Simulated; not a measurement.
# Reading a saddle point

A first-order saddle point of C2H5O, doublet, PBE0-D4/def2-TZVP, with one imaginary mode of 1956i cm⁻¹:

| atom | x (Å) | y (Å) | z (Å) |
| --- | --- | --- | --- |
| H1 | -0.9315 | -1.3447 | 0.2162 |
| C2 | 0.0627 | -0.5713 | 0.3370 |
| C3 | 0.1892 | 0.6848 | -0.4489 |
| O4 | -0.9757 | -0.6981 | 1.2321 |
| H5 | 0.9754 | -1.1225 | 0.5828 |
| H6 | 0.5818 | 1.4847 | 0.1922 |
| H7 | -0.7815 | 1.0104 | -0.8263 |
| H8 | 0.8796 | 0.5566 | -1.2850 |

Computed with an electronic-structure code (basis: def2-TZVPP and def2-QZVPP); correlated methods freeze the cores; orbitals are unrestricted. Extrapolation: Hartree–Fock as exp(−7.88 √X), correlation as X^−2.97.

(1) Which contacts change along the imaginary mode, and what lies on either side? (A judgement: the text doesn't fix the answer.)

(2) Which side is lower, and how far does the saddle lie above each? (Judge from chemistry; the value comes from the calculation.)

No T1 diagnostic of these runs exceeds 0.018. ⟨S²⟩ of the unrestricted Hartree–Fock references: 0.76 to 0.80 (a pure state has 0.75).

## Answers

(1) Computed: The step is C₂H₅O ([CH3][CH2][O]) → C₂H₅O ([CH3][CH][OH]). Shortening one way: H1–O4; lengthening the same way: H1–C2.
```json
{"pair": "H1–O4", "one side (Å)": "1.98", "saddle (Å)": "1.21", "other side (Å)": "0.96"}
{"pair": "H1–C2", "one side (Å)": "1.11", "saddle (Å)": "1.27", "other side (Å)": "1.91"}
```

(2) By the calculation: The side with H1–O4 short is lower by 11.70 kcal/mol; the saddle lies 41.11 kcal/mol above it and 29.41 kcal/mol above the other (CCSD(T) at an estimated basis limit (MP2 extrapolated from triple and quadruple zeta, plus CCSD(T) − MP2 in triple zeta); electronic energies).

Labels in which every atom is bracketed show which atoms are joined, not bond orders.

For scale, one of the runs: CCSD(T)/def2-TZVPP, 163 basis functions (an equivalent command: `dft run in.yaml --threads 2`). Hardware: 2 CPU threads, shared host. Wall time 54 s; peak host memory 3.5 GiB.
